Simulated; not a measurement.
Geometry optimisation of `C=C=C(C)OC`.

```yaml
crystal:
  periodic: [false, false, false]
  atoms:
    - {symbol: C, position_ang: [-0.229290, -2.690732, 0.831607]}
    - {symbol: C, position_ang: [-0.177871, -1.450427, 0.393174]}
    - {symbol: C, position_ang: [-0.160424, -0.220623, -0.112209]}
    - {symbol: C, position_ang: [0.640810, 0.144539, -1.337798]}
    - {symbol: O, position_ang: [-0.965987, 0.747172, 0.458251]}
    - {symbol: C, position_ang: [-0.392836, 2.031244, 0.635925]}
    - {symbol: H, position_ang: [-1.000620, -3.402810, 0.480528]}
    - {symbol: H, position_ang: [0.495710, -3.080779, 1.570606]}
    - {symbol: H, position_ang: [1.452362, 0.867064, -1.107502]}
    - {symbol: H, position_ang: [1.107119, -0.757282, -1.774732]}
    - {symbol: H, position_ang: [-0.014927, 0.611405, -2.103429]}
    - {symbol: H, position_ang: [-1.145652, 2.641894, 1.169275]}
    - {symbol: H, position_ang: [0.534139, 1.993100, 1.252903]}
    - {symbol: H, position_ang: [-0.155435, 2.536937, -0.327799]}
basis:
  gaussian: {orbitals: def2-TZVP}
hamiltonian: {xc: pbe0, dispersion: d4}
relax: {f_tol: 0.005, max_steps: 150}
```

```sh
$ dft run in.yaml --threads 4 --pin off --events-out ev --progress --plain --max-ram 10444MiB
```

Output, abridged:

```
Functional definition: PBE0
mean field -7354.24310869 eV, -270.2634493593 hartree, gradient 3.5e-5 eV, S^2 0.000000; 0 other end points of the search recorded, 0 dependent functions left out
relax step   1: F+E_penalty+E_count = -7354.46303674 eV  Δ(F+E_penalty+E_count) = +0.000e0 eV  max|allowed force component| = 7.124e-1 eV/Å  Δτ_max = 0.0000 Å  (30 SCF iters, accepted)
mean field -7354.30045443 eV, -270.2655567764 hartree, gradient 1.2e-5 eV, S^2 0.000000; 0 other end points of the search recorded, 0 dependent functions left out
relax step   2: F+E_penalty+E_count = -7354.52244151 eV  Δ(F+E_penalty+E_count) = -5.940e-2 eV  max|allowed force component| = 4.427e-1 eV/Å  Δτ_max = 0.0828 Å  (33 SCF iters, accepted)
mean field -7354.29130349 eV, -270.2652204855 hartree, gradient 1.4e-5 eV, S^2 0.000000; 0 other end points of the search recorded, 0 dependent functions left out
relax step   3: F+E_penalty+E_count = -7354.51473023 eV  Δ(F+E_penalty+E_count) = +7.711e-3 eV  max|allowed force component| = 8.150e-1 eV/Å  Δτ_max = 0.1116 Å  (32 SCF iters, rejected (line search))
mean field -7354.31728891 eV, -270.2661754320 hartree, gradient 1.1e-5 eV, S^2 0.000000; 0 other end points of the search recorded, 0 dependent functions left out
relax step   4: F+E_penalty+E_count = -7354.53987180 eV  Δ(F+E_penalty+E_count) = -1.743e-2 eV  max|allowed force component| = 1.112e-1 eV/Å  Δτ_max = 0.0558 Å  (33 SCF iters, accepted)
mean field -7354.31776358 eV, -270.2661928761 hartree, gradient 1.1e-5 eV, S^2 0.000000; 0 other end points of the search recorded, 0 dependent functions left out
relax step   5: F+E_penalty+E_count = -7354.54036386 eV  Δ(F+E_penalty+E_count) = -4.921e-4 eV  max|allowed force component| = 9.202e-2 eV/Å  Δτ_max = 0.0150 Å  (32 SCF iters, accepted)
mean field -7354.31833061 eV, -270.2662137140 hartree, gradient 1.1e-5 eV, S^2 0.000000; 0 other end points of the search recorded, 0 dependent functions left out
relax step   6: F+E_penalty+E_count = -7354.54088484 eV  Δ(F+E_penalty+E_count) = -5.210e-4 eV  max|allowed force component| = 6.784e-2 eV/Å  Δτ_max = 0.0114 Å  (33 SCF iters, accepted)
mean field -7354.31875699 eV, -270.2662293832 hartree, gradient 1.1e-5 eV, S^2 0.000000; 0 other end points of the search recorded, 0 dependent functions left out
relax step   7: F+E_penalty+E_count = -7354.54128844 eV  Δ(F+E_penalty+E_count) = -4.036e-4 eV  max|allowed force component| = 2.658e-2 eV/Å  Δτ_max = 0.0126 Å  (32 SCF iters, accepted)
mean field -7354.31895509 eV, -270.2662366630 hartree, gradient 1.1e-5 eV, S^2 0.000000; 0 other end points of the search recorded, 0 dependent functions left out
relax step   8: F+E_penalty+E_count = -7354.54147835 eV  Δ(F+E_penalty+E_count) = -1.899e-4 eV  max|allowed force component| = 1.720e-2 eV/Å  Δτ_max = 0.0101 Å  (33 SCF iters, accepted)
mean field -7354.31903172 eV, -270.2662394792 hartree, gradient 1.1e-5 eV, S^2 0.000000; 0 other end points of the search recorded, 0 dependent functions left out
relax step   9: F+E_penalty+E_count = -7354.54157688 eV  Δ(F+E_penalty+E_count) = -9.853e-5 eV  max|allowed force component| = 2.164e-2 eV/Å  Δτ_max = 0.0127 Å  (33 SCF iters, accepted)
mean field -7354.31882572 eV, -270.2662319087 hartree, gradient 1.1e-5 eV, S^2 0.000000; 0 other end points of the search recorded, 0 dependent functions left out
relax step  10: F+E_penalty+E_count = -7354.54139743 eV  Δ(F+E_penalty+E_count) = +1.794e-4 eV  max|allowed force component| = 7.517e-2 eV/Å  Δτ_max = 0.0258 Å  (32 SCF iters, rejected (line search))
mean field -7354.31916140 eV, -270.2662442449 hartree, gradient 1.1e-5 eV, S^2 0.000000; 0 other end points of the search recorded, 0 dependent functions left out
relax step  11: F+E_penalty+E_count = -7354.54170464 eV  Δ(F+E_penalty+E_count) = -1.278e-4 eV  max|allowed force component| = 9.405e-3 eV/Å  Δτ_max = 0.0129 Å  (33 SCF iters, accepted)
mean field -7354.31921316 eV, -270.2662461469 hartree, gradient 1.1e-5 eV, S^2 0.000000; 0 other end points of the search recorded, 0 dependent functions left out
relax step  12: F+E_penalty+E_count = -7354.54176061 eV  Δ(F+E_penalty+E_count) = -5.596e-5 eV  max|allowed force component| = 1.181e-2 eV/Å  Δτ_max = 0.0219 Å  (32 SCF iters, accepted)
mean field -7354.31921131 eV, -270.2662460790 hartree, gradient 1.1e-5 eV, S^2 0.000000; 0 other end points of the search recorded, 0 dependent functions left out
relax step  13: F+E_penalty+E_count = -7354.54175956 eV  Δ(F+E_penalty+E_count) = +1.043e-6 eV  max|allowed force component| = 1.221e-2 eV/Å  Δτ_max = 0.0099 Å  (33 SCF iters, rejected (line search))
mean field -7354.31924019 eV, -270.2662471402 hartree, gradient 1.1e-5 eV, S^2 0.000000; 0 other end points of the search recorded, 0 dependent functions left out
relax step  14: F+E_penalty+E_count = -7354.54178536 eV  Δ(F+E_penalty+E_count) = -2.475e-5 eV  max|allowed force component| = 6.436e-3 eV/Å  Δτ_max = 0.0048 Å  (33 SCF iters, accepted)
mean field -7354.31925366 eV, -270.2662476353 hartree, gradient 1.1e-5 eV, S^2 0.000000; 0 other end points of the search recorded, 0 dependent functions left out
relax step  15: F+E_penalty+E_count = -7354.54179431 eV  Δ(F+E_penalty+E_count) = -8.949e-6 eV  max|allowed force component| = 3.657e-3 eV/Å  Δτ_max = 0.0051 Å  (33 SCF iters, accepted)
mean field -7354.31925366 eV, -270.2662476353 hartree, gradient 1.1e-5 eV, S^2 0.000000; 1 other end points of the search recorded, 0 dependent functions left out
Total energy: -7354.54182927 eV, -270.2744271383 hartree
Atom 0 at    -0.214518    -2.631727     0.834803 Å, force     0.000484     0.000723     0.000814 eV/Å
Atom 1 at    -0.183338    -1.415985     0.376375 Å, force     0.000560    -0.001042    -0.000442 eV/Å
Atom 2 at    -0.176019    -0.215029    -0.142653 Å, force     0.002982    -0.002577    -0.002341 eV/Å
Atom 3 at     0.622488     0.140701    -1.356037 Å, force    -0.001323     0.000984     0.000543 eV/Å
Atom 4 at    -0.991971     0.748367     0.396299 Å, force    -0.000065     0.003391     0.001822 eV/Å
Atom 5 at    -0.378685     1.992534     0.654333 Å, force     0.001616    -0.003657    -0.001013 eV/Å
Atom 6 at    -0.958562    -3.348225     0.495326 Å, force     0.000788    -0.000787     0.000949 eV/Å
Atom 7 at     0.495715    -2.978066     1.581146 Å, force    -0.002694     0.000850    -0.000361 eV/Å
Atom 8 at     1.407579     0.867551    -1.128843 Å, force     0.000608    -0.000015     0.000509 eV/Å
Atom 9 at     1.097005    -0.750407    -1.763923 Å, force     0.000007     0.000252    -0.000338 eV/Å
Atom 10 at    -0.027097     0.577028    -2.121066 Å, force    -0.000760     0.000749    -0.001097 eV/Å
Atom 11 at    -1.129884     2.607873     1.148034 Å, force    -0.001172     0.000477     0.000169 eV/Å
Atom 12 at     0.485079     1.880060     1.319881 Å, force    -0.000527     0.000892    -0.000239 eV/Å
Atom 13 at    -0.060694     2.496027    -0.264876 Å, force    -0.000504    -0.000239     0.001027 eV/Å
Dipole moment:     0.247013     0.182553    -0.100630 e Å
```

Hardware: 4 threads of an Intel Xeon Platinum 8488C on a shared host. Wall time 54 s, peak host memory 0.68 GiB.
